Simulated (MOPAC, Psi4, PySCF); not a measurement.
Intermolecular potential of CH4 ··· ClF (SMILES C and FCl). Monomers: optimised at B3LYP-D3(BJ) (def2-TZVP), held rigid. Orientation: lowest of the rigid-body minima from ten starts at GFN2-xTB. R is the distance of the centres of mass, along which the second monomer moves.

RKS-LDA (SVWN5)/6-31G* = restricted LDA (SVWN5)/6-31G*, spherical d, no counterpoise correction (PySCF 2.14.0); AM1, restricted, heats of formation (MOPAC); RKS-M06-2X/6-31G* = restricted M06-2X/6-31G*, spherical d, no counterpoise correction (PySCF); SAPT0/jun-cc-pVDZ, frozen core (Psi4).

Interaction energies in kcal/mol; the last columns give the difference from SAPT0:

```
R / Å  RKS-LDA (SVWN5)/6-31G*    AM1  RKS-M06-2X/6-31G*  SAPT0/jun-cc-pVDZ  RKS-LDA (SVWN5)/6-31G* − SAPT0/jun-cc-pVDZ  AM1 − SAPT0/jun-cc-pVDZ  RKS-M06-2X/6-31G* − SAPT0/jun-cc-pVDZ
-----  ----------------------  -----  -----------------  -----------------  ------------------------------------------  -----------------------  -------------------------------------
3.16                    -2.91   2.87               3.09               5.37                                       -8.28                    -2.51                                  -2.28
3.30                    -4.03   1.14               0.31               2.62                                       -6.64                    -1.48                                  -2.30
3.56                    -3.94  -0.05              -1.48               0.22                                       -4.16                    -0.27                                  -1.69
3.73                    -3.30  -0.14              -1.56              -0.35                                       -2.95                     0.22                                  -1.20
3.95                    -2.40  -0.05              -1.30              -0.58                                       -1.82                     0.53                                  -0.72
4.15                    -1.70   0.00              -1.03              -0.57                                       -1.13                     0.57                                  -0.46
4.44                    -0.97   0.01              -0.73              -0.45                                       -0.53                     0.46                                  -0.28
4.72                    -0.55  -0.01              -0.52              -0.33                                       -0.22                     0.32                                  -0.19
5.22                    -0.19  -0.02              -0.25              -0.18                                        0.00                     0.16                                  -0.06
5.92                    -0.05  -0.01              -0.07              -0.08                                        0.04                     0.07                                   0.02
6.93                    -0.01  -0.01              -0.02              -0.03                                        0.02                     0.03                                   0.01
8.27                     0.00   0.00              -0.02              -0.01                                        0.01                     0.01                                   0.00
```

RKS-LDA (SVWN5)/6-31G* is furthest from SAPT0/jun-cc-pVDZ at 3.16 (-8.28 kcal/mol, below); its mean absolute difference over the points is 2.15 kcal/mol.

AM1 is furthest from SAPT0/jun-cc-pVDZ at 3.16 (-2.51 kcal/mol, below); its mean absolute difference over the points is 0.55 kcal/mol.

RKS-M06-2X/6-31G* is furthest from SAPT0/jun-cc-pVDZ at 3.30 (-2.30 kcal/mol, below); its mean absolute difference over the points is 0.77 kcal/mol.
